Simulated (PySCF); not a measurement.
**C3H5N (SMILES CC1=NC1), step by step**

We compute a structure relaxation (HF/cc-pV(D+d)Z), then the harmonic vibrations, then a single-point energy (DF-CCSD(T)/6-311+G**), then the vertical excitations (TDA-B1LYP/def2-SVPD) of C3H5N. The job is set up through a Python script.

The results are computed with PySCF 2.14.0.

### Step 1. The molecule

C3H5N: 9 atoms, total charge 0, spin state singlet. As SMILES, `CC1=NC1`. Geometry: a rough force-field guess. The run starts from this shape.

Bond lengths: C1–C2 1.378 Å, C2–N3 1.232 Å, C2–C4 1.376 Å, N3–C4 1.487 Å, C1–H5 1.128 Å, C1–H6 1.148 Å, C1–H7 1.101 Å, C4–H8 1.076 Å, C4–H9 1.144 Å. Some angles: C1–C2–N3 143.1°, C1–C2–C4 147.6°, N3–C2–C4 69.3°, C2–N3–C4 59.9°, C2–C4–N3 50.8°, C2–C1–H5 112.3°, C2–C1–H6 111.4°, C2–C1–H7 113.7°, C2–C4–H8 120.0°, C2–C4–H9 119.5°.

### Step 2. A geometry optimisation at HF/cc-pV(D+d)Z (density fitting) (run 1)

run.py reads:

```python
from pyscf import gto, scf
from pyscf import df
from pyscf.geomopt.geometric_solver import kernel as optimise

mol = gto.Mole()
mol.atom = [
    ('C', (-0.289800, 0.902800, -0.778000)),
    ('C', (0.327800, -0.024600, 0.032200)),
    ('N', (1.420000, -0.356200, 0.495200)),
    ('C', (0.193800, -1.113100, 0.863000)),
    ('H', (-1.224000, 0.493700, -1.260900)),
    ('H', (-0.643400, 1.814700, -0.177200)),
    ('H', (0.362200, 1.301400, -1.570900)),
    ('H', (0.122700, -2.102300, 0.445700)),
    ('H', (-0.180800, -0.962700, 1.933700)),
]
mol.basis = 'cc-pv(d+d)z'
mol.max_memory = 1860
mol.verbose = 3
mol.build()

myscf = scf.RHF(mol)
myscf = myscf.density_fit(auxbasis=df.aug_etb(mol, beta=2.0))
converged, mol_eq = optimise(myscf, maxsteps=100, convergence_set='GAU_TIGHT')
print('converged:', converged)
print(mol_eq.tostring())

myscf.reset(mol_eq)
mol = mol_eq
myscf.kernel()
etot = myscf.e_tot
print(f'total energy: {etot:.8f} hartree')
```

Launch:

```sh
$ OMP_NUM_THREADS=1 python run.py
```

The program printed:

```text
convergence_set           GAU_TIGHT
maxiter                   100
----------------------------------------------------------
Custom engine selected.
Bonds will be generated from interatomic distances less than 1.20 times sum of covalent radii
27 internal coordinates being used (instead of 27 Cartesians)
Internal coordinate system (atoms numbered from 1):
Distance 1-2
Distance 1-5
Distance 1-6
Distance 1-7
Distance 2-3
Distance 2-4
Distance 3-4
Distance 4-8
Distance 4-9
Angle 2-1-5
Angle 2-1-6
Angle 2-1-7
Angle 5-1-6
Angle 5-1-7
Angle 6-1-7
Angle 1-2-4
Angle 3-2-4
Angle 2-3-4
Angle 2-4-3
Angle 2-4-9
Angle 3-4-8
Angle 3-4-9
Angle 8-4-9
Out-of-Plane 2-3-1-4
Out-of-Plane 4-2-8-9
Dihedral 5-1-2-3
Dihedral 5-1-2-4
Dihedral 6-1-2-3
Dihedral 6-1-2-4
Dihedral 7-1-2-3
Dihedral 7-1-2-4
Dihedral 1-2-3-4
Dihedral 1-2-4-3
Dihedral 1-2-4-8
Dihedral 1-2-4-9
Dihedral 3-2-4-8
Dihedral 3-2-4-9
Dihedral 2-3-4-8
Dihedral 2-3-4-9
Translation-X 1-9
Translation-Y 1-9
Translation-Z 1-9
Rotation-A 1-9
Rotation-B 1-9
Rotation-C 1-9
> ===== Optimization Info: ====
> Job type: Energy minimization
> Maximum number of optimization cycles: 100
> Initial / maximum trust radius (Angstrom): 0.100 / 0.300
> Convergence Criteria:
> Will converge when all 5 criteria are reached:
>  |Delta-E| < 1.00e-06
>  RMS-Grad  < 1.00e-05
>  Max-Grad  < 1.50e-05
>  RMS-Disp  < 4.00e-05
>  Max-Disp  < 6.00e-05
> === End Optimization Info ===

Geometry optimization cycle 1
Cartesian coordinates (Angstrom)
 Atom        New coordinates             dX        dY        dZ
   C  -0.289800   0.902800  -0.778000    0.000000  0.000000  0.000000
   C   0.327800  -0.024600   0.032200    0.000000  0.000000  0.000000
   N   1.420000  -0.356200   0.495200    0.000000  0.000000  0.000000
[... 5 lines of this table left out ...]
   H  -0.180800  -0.962700   1.933700    0.000000  0.000000  0.000000

WARN: Mole.unit (angstrom) is changed to Bohr

converged SCF energy = -170.883868246851
--------------- DFRHF_Scanner gradients ---------------
         x                y                z
0 C     0.0666241924    -0.0841946762     0.0566161776
1 C    -0.0399251165     0.0071759007    -0.0127794116
2 N    -0.0080399334    -0.0037304312     0.0026625817
[... 5 lines of this table left out ...]
8 H    -0.0086677355     0.0114328952     0.0306244252
----------------------------------------------
cycle 1: E = -170.883868247  dE = -170.884  norm(grad) = 0.161187
Step    0 : Gradient = 5.373e-02/1.214e-01 (rms/max) Energy = -170.8838682469
Hessian Eigenvalues: 2.30000e-02 2.46630e-02 3.18858e-02 ... 4.40687e-01 4.95340e-01 7.53737e-01

Geometry optimization cycle 2
Cartesian coordinates (Angstrom)
 Atom        New coordinates             dX        dY        dZ
   C  -0.323732   0.972367  -0.828418   -0.033932  0.069567 -0.050418
   C   0.321078  -0.027939   0.038894   -0.006722 -0.003339  0.006694
   N   1.416039  -0.371360   0.493754   -0.003961 -0.015160 -0.001446
[... 5 lines of this table left out ...]
   H  -0.129469  -1.033884   1.939510    0.051331 -0.071184  0.005810
converged SCF energy = -170.901371373338
--------------- DFRHF_Scanner gradients ---------------
         x                y                z
0 C     0.0053352204    -0.0109329193     0.0066648007
1 C    -0.0040412974     0.0038804412     0.0012782203
2 N     0.0030387348    -0.0015348286     0.0024288213
[... 5 lines of this table left out ...]
8 H     0.0001957245    -0.0006911293    -0.0025528684
----------------------------------------------
cycle 2: E = -170.901371373  dE = -0.0175031  norm(grad) = 0.0199533
Step    1 : Displace = 8.154e-02/1.402e-01 (rms/max) Trust = 1.000e-01 (=) Grad = 6.651e-03/1.387e-02 (rms/max) E (change) = -170.9013713733 (-1.750e-02) Quality = 0.989
Hessian Eigenvalues: 2.28271e-02 2.46583e-02 3.20153e-02 ... 4.29384e-01 4.83232e-01 7.56202e-01

Geometry optimization cycle 3
Cartesian coordinates (Angstrom)
 Atom        New coordinates             dX        dY        dZ
   C  -0.333011   0.978770  -0.834405   -0.009280  0.006403 -0.005987
   C   0.310177  -0.027856   0.042831   -0.010901  0.000084  0.003936
   N   1.411086  -0.361424   0.484820   -0.004953  0.009935 -0.008934
[... 5 lines of this table left out ...]
   H  -0.097706  -1.047762   1.973092    0.031763 -0.013879  0.033582
converged SCF energy = -170.901955119605
--------------- DFRHF_Scanner gradients ---------------
         x                y                z
0 C     0.0002034148    -0.0012845588     0.0003772883
1 C    -0.0000016979    -0.0030655813    -0.0035123912
2 N     0.0001579496     0.0026785051     0.0021534629
[... 5 lines of this table left out ...]
8 H     0.0003005027    -0.0006751451     0.0003117357
----------------------------------------------
cycle 3: E = -170.90195512  dE = -0.000583746  norm(grad) = 0.00837153
Step    2 : Displace = 3.330e-02/6.641e-02 (rms/max) Trust = 1.414e-01 (+) Grad = 2.791e-03/4.662e-03 (rms/max) E (change) = -170.9019551196 (-5.837e-04) Quality = 0.685
Hessian Eigenvalues: 2.04814e-02 2.46433e-02 4.20366e-02 ... 4.26449e-01 4.81812e-01 7.54634e-01

[... 8 lines left out ...]
converged SCF energy = -170.902224343056
[... 20 lines left out ...]
converged SCF energy = -170.902323998229
[... 20 lines left out ...]
converged SCF energy = -170.902745752567
[... 20 lines left out ...]
converged SCF energy = -170.902932354829
[... 20 lines left out ...]
converged SCF energy = -170.903009832524
[... 20 lines left out ...]
converged SCF energy = -170.903021140693
[... 20 lines left out ...]
converged SCF energy = -170.903022863174
[... 20 lines left out ...]
converged SCF energy = -170.903025147999
[... 20 lines left out ...]
converged SCF energy = -170.903025707917
[... 20 lines left out ...]
converged SCF energy = -170.90302595291
[... 6 lines left out ...]
8 H     0.0000171745     0.0000114379    -0.0000129364
----------------------------------------------
cycle 13: E = -170.903025953  dE = -2.44993e-07  norm(grad) = 0.000185759
Step   12 : Displace = 1.007e-03/1.593e-03 (rms/max) Trust = 3.000e-01 (=) Grad = 6.192e-05/1.336e-04 (rms/max) E (change) = -170.9030259529 (-2.450e-07) Quality = 1.222
Hessian Eigenvalues: 1.74337e-03 3.78889e-03 3.97034e-02 ... 4.28980e-01 5.10183e-01 7.66487e-01

Geometry optimization cycle 14
Cartesian coordinates (Angstrom)
 Atom        New coordinates             dX        dY        dZ
   C  -0.331049   0.988976  -0.830546   -0.000062  0.000026 -0.000026
   C   0.306922  -0.052747   0.007073   -0.000225 -0.000095 -0.000073
   N   1.410353  -0.519711   0.293332   -0.000144  0.000128  0.000071
[... 5 lines of this table left out ...]
   H   0.073959  -0.934887   2.020535   -0.000030 -0.000057 -0.000006
converged SCF energy = -170.903025995992
--------------- DFRHF_Scanner gradients ---------------
         x                y                z
0 C    -0.0000201956     0.0000057129     0.0000003188
1 C     0.0000236423    -0.0000150189     0.0000122562
2 N     0.0000178661     0.0000104807    -0.0000055872
[... 5 lines of this table left out ...]
8 H     0.0000102396     0.0000129323    -0.0000072731
----------------------------------------------
cycle 14: E = -170.903025996  dE = -4.3082e-08  norm(grad) = 7.66754e-05
Step   13 : Displace = 2.146e-04/3.128e-04 (rms/max) Trust = 3.000e-01 (=) Grad = 2.556e-05/5.697e-05 (rms/max) E (change) = -170.9030259960 (-4.308e-08) Quality = 1.232
Hessian Eigenvalues: 1.78054e-03 4.08532e-03 3.57682e-02 ... 4.29075e-01 4.90209e-01 7.66558e-01

Geometry optimization cycle 15
Cartesian coordinates (Angstrom)
 Atom        New coordinates             dX        dY        dZ
   C  -0.331053   0.989003  -0.830542   -0.000003  0.000027  0.000004
   C   0.306845  -0.052731   0.007063   -0.000077  0.000016 -0.000010
   N   1.410281  -0.519793   0.293175   -0.000072 -0.000083 -0.000157
[... 5 lines of this table left out ...]
   H   0.074112  -0.934911   2.020576    0.000153 -0.000024  0.000040
converged SCF energy = -170.903026003108
--------------- DFRHF_Scanner gradients ---------------
         x                y                z
0 C    -0.0000035575    -0.0000004843     0.0000028387
1 C    -0.0000011410     0.0000062206    -0.0000001792
2 N     0.0000010812    -0.0000025050    -0.0000011009
[... 5 lines of this table left out ...]
8 H     0.0000027166     0.0000044215    -0.0000029137
----------------------------------------------
cycle 15: E = -170.903026003  dE = -7.11603e-09  norm(grad) = 1.82743e-05
Step   14 : Displace = 1.362e-04/1.700e-04 (rms/max) Trust = 3.000e-01 (=) Grad = 6.091e-06/1.420e-05 (rms/max) E (change) = -170.9030260031 (-7.116e-09) Quality = 0.981
Hessian Eigenvalues: 2.16652e-03 4.23451e-03 3.50206e-02 ... 4.19216e-01 4.88622e-01 7.63553e-01

Geometry optimization cycle 16
Cartesian coordinates (Angstrom)
 Atom        New coordinates             dX        dY        dZ
   C  -0.331050   0.988997  -0.830554    0.000003 -0.000006 -0.000012
   C   0.306847  -0.052699   0.007088    0.000002  0.000032  0.000025
   N   1.410300  -0.519631   0.293350    0.000019  0.000163  0.000175
[... 5 lines of this table left out ...]
   H   0.073912  -0.935016   2.020540   -0.000200 -0.000105 -0.000035
converged SCF energy = -170.903026003897
--------------- DFRHF_Scanner gradients ---------------
         x                y                z
0 C     0.0000013357    -0.0000010294     0.0000012657
1 C    -0.0000026678     0.0000030966    -0.0000044042
2 N    -0.0000020456     0.0000003627     0.0000030677
[... 5 lines of this table left out ...]
8 H    -0.0000003745     0.0000003464     0.0000008737
----------------------------------------------
cycle 16: E = -170.903026004  dE = -7.88958e-10  norm(grad) = 9.45804e-06
Step   15 : Displace = 1.949e-04/2.584e-04 (rms/max) Trust = 3.000e-01 (=) Grad = 3.153e-06/6.009e-06 (rms/max) E (change) = -170.9030260039 (-7.890e-10) Quality = 0.481
Hessian Eigenvalues: 2.74130e-03 4.53032e-03 3.57421e-02 ... 4.16268e-01 4.90613e-01 7.63230e-01

Geometry optimization cycle 17
Cartesian coordinates (Angstrom)
 Atom        New coordinates             dX        dY        dZ
   C  -0.331047   0.988997  -0.830551    0.000003 -0.000000  0.000003
   C   0.306858  -0.052705   0.007082    0.000011 -0.000006 -0.000006
   N   1.410304  -0.519676   0.293304    0.000004 -0.000045 -0.000046
[... 5 lines of this table left out ...]
   H   0.073956  -0.934988   2.020549    0.000044  0.000028  0.000008
converged SCF energy = -170.903026004051
--------------- DFRHF_Scanner gradients ---------------
         x                y                z
0 C     0.0000002609    -0.0000005862     0.0000004803
1 C    -0.0000002374     0.0000023184     0.0000003563
2 N     0.0000002039    -0.0000012901    -0.0000018026
[... 5 lines of this table left out ...]
8 H     0.0000003899     0.0000004027     0.0000000243
----------------------------------------------
cycle 17: E = -170.903026004  dE = -1.54614e-10  norm(grad) = 3.78144e-06
Step   16 : Displace = 5.018e-05/6.854e-05 (rms/max) Trust = 3.000e-01 (=) Grad = 1.260e-06/2.358e-06 (rms/max) E (change) = -170.9030260041 (-1.546e-10) Quality = 0.678
Hessian Eigenvalues: 3.42627e-03 7.24836e-03 3.34833e-02 ... 4.14968e-01 4.74220e-01 7.63261e-01

Geometry optimization cycle 18
Cartesian coordinates (Angstrom)
 Atom        New coordinates             dX        dY        dZ
   C  -0.331047   0.988994  -0.830554   -0.000000 -0.000002 -0.000003
   C   0.306860  -0.052702   0.007085    0.000002  0.000003  0.000004
   N   1.410309  -0.519649   0.293335    0.000005  0.000027  0.000030
[... 5 lines of this table left out ...]
   H   0.073923  -0.935000   2.020542   -0.000033 -0.000012 -0.000007
converged SCF energy = -170.903026004047
--------------- DFRHF_Scanner gradients ---------------
         x                y                z
0 C    -0.0000000429    -0.0000002079    -0.0000001111
1 C     0.0000003084    -0.0000006002    -0.0000006060
2 N     0.0000001828     0.0000013260     0.0000008318
[... 5 lines of this table left out ...]
8 H     0.0000000037     0.0000001444    -0.0000002002
----------------------------------------------
cycle 18: E = -170.903026004  dE = 4.23483e-12  norm(grad) = 2.20164e-06
Step   17 : Displace = 3.058e-05/4.017e-05 (rms/max) Trust = 3.000e-01 (=) Grad = 7.339e-07/1.576e-06 (rms/max) E (change) = -170.9030260040 (+4.235e-12) Quality = -0.037
Hessian Eigenvalues: 3.42627e-03 7.24836e-03 3.34833e-02 ... 4.14968e-01 4.74220e-01 7.63261e-01
Converged! =D

converged: True
C          -0.33104729        0.98899430       -0.83055351
C           0.30686037       -0.05270233        0.00708532
N           1.41030852       -0.51964939        0.29333468
[... 5 lines of this table left out ...]
H           0.07392290       -0.93499954        2.02054204
converged SCF energy = -170.903026004046
total energy: -170.90302600 hartree
```

Run time: 52 s. Hardware: 1 thread of Intel Xeon at 2.50GHz (Skylake/Cascade Lake), shared host; peak memory 0.25 GiB.

Steps, from the record of the run:

| step | energy from the first frame kept (eV) | largest force (eV/Å) |
| --- | --- | --- |
| 0 | 0.0000 | 6.2416 |
| 1 | -0.4763 | 0.7133 |
| 2 | -0.4922 | 0.2397 |
| 3 | -0.4995 | 0.0784 |
| 4 | -0.5022 | 0.0717 |
| 5 | -0.5137 | 0.1750 |
| 6 | -0.5188 | 0.1600 |
| 7 | -0.5209 | 0.0731 |
| 8 | -0.5212 | 0.0384 |
| 9 | -0.5212 | 0.0293 |
| 10 | -0.5213 | 0.0131 |
| 11 | -0.5213 | 0.0116 |
| 12 | -0.5213 | 0.0069 |
| 13 | -0.5213 | 0.0029 |
| 14 | -0.5213 | 0.0007 |
| 15 | -0.5213 | 0.0003 |
| 16 | -0.5213 | 0.0001 |
| 17 | -0.5213 | 0.0001 |

After the run. Bond lengths: C1–C2 1.481 Å, C2–N3 1.232 Å, C2–C4 1.445 Å, N3–C4 1.508 Å, C1–H5 1.091 Å, C1–H6 1.091 Å, C1–H7 1.089 Å, C4–H8 1.087 Å, C4–H9 1.087 Å. Some angles: C1–C2–N3 141.6°, C1–C2–C4 150.3°, N3–C2–C4 68.0°, C2–N3–C4 62.7°, C2–C4–N3 49.2°, C2–C1–H5 109.7°, C2–C1–H6 109.7°, C2–C1–H7 110.2°, C2–C4–H8 121.0°, C2–C4–H9 121.0°.

### Step 3. The harmonic vibrations at HF/cc-pV(D+d)Z (density fitting) (run 2)

calc.py reads:

```python
# CC1=NC1
import numpy
from pyscf import gto, symm
from pyscf import df
from pyscf.hessian import thermo

mol = gto.Mole()
mol.atom = [
    ('C', (-0.701660, 1.152064, -0.926811)),
    ('C', (-0.063753, 0.110368, -0.089172)),
    ('N', (1.039696, -0.356579, 0.197078)),
    ('C', (-0.165441, -0.971379, 0.864081)),
    ('H', (-1.405807, 0.688189, -1.618918)),
    ('H', (-1.261062, 1.842328, -0.293841)),
    ('H', (0.054766, 1.700121, -1.486792)),
    ('H', (-0.447116, -1.971809, 0.546660)),
    ('H', (-0.296627, -0.771870, 1.924321)),
]
mol.verbose = 3
mol.charge = 0
mol.basis = 'cc-pv(d+d)z'
mol.max_memory = 1860
mol.build()

hf = mol.RHF()
hf = hf.density_fit(auxbasis=df.aug_etb(mol, beta=2.0))
hf.kernel()

etot = hf.e_tot
print(f'total energy: {etot:.8f} hartree')
hess = hf.Hessian().kernel()
modes = thermo.harmonic_analysis(mol, hess)
print('frequencies (1/cm)', numpy.round(modes['freq_wavenumber'], 1))
symm.geom.TOLERANCE = 1e-3  # for the symmetry number
th = thermo.thermo(hf, modes['freq_au'], 200, 101325)
thermo.dump_thermo(mol, th)
```

Launch:

```sh
$ OMP_NUM_THREADS=1 python calc.py
```

The program printed:

```text
converged SCF energy = -170.903026001021
total energy: -170.90302600 hartree
frequencies (1/cm) [ 163.7  360.5  375.5  744.2 1009.3 1029.3 1081.5 1133.4 1143.9 1213.1
 1427.9 1514.5 1570.8 1572.8 1618.5 2064.1 3193.5 3229.2 3271.4 3294.4
 3313.2]
temperature 200.0000 [K]
pressure 101325.00 [Pa]
Rotational constants [GHz] 23.50195 6.60394 5.52269
Symmetry number 1
Zero-point energy (ZPE) 0.07820 [Eh]   205308.115 [J/mol]
                           tot       elec      trans        rot        vib
Entropy [J/mol/K]       255.987      0.000    150.443     93.106     12.438
Cv [J/mol/K]             44.355      0.000     12.472     12.472     19.412
Cp [J/mol/K]             52.669      0.000     20.786     12.472     19.412
Internal energy [J/mol]                      2494.338   2494.338 206926.624
Internal energy [Eh]   -170.82231  -170.90303
Enthalpy [J/mol]                             4157.230   2494.338 206926.624
Enthalpy [Eh]          -170.82168
Gibbs free energy [J/mol]                  -25931.307 -16126.894 204438.936
Gibbs free energy [Eh] -170.84118
```

Wall time 60 s (1 thread of Intel Xeon at 2.50GHz (Skylake/Cascade Lake), shared host); peak memory 0.64 GiB.

[end of part 1 of 2]
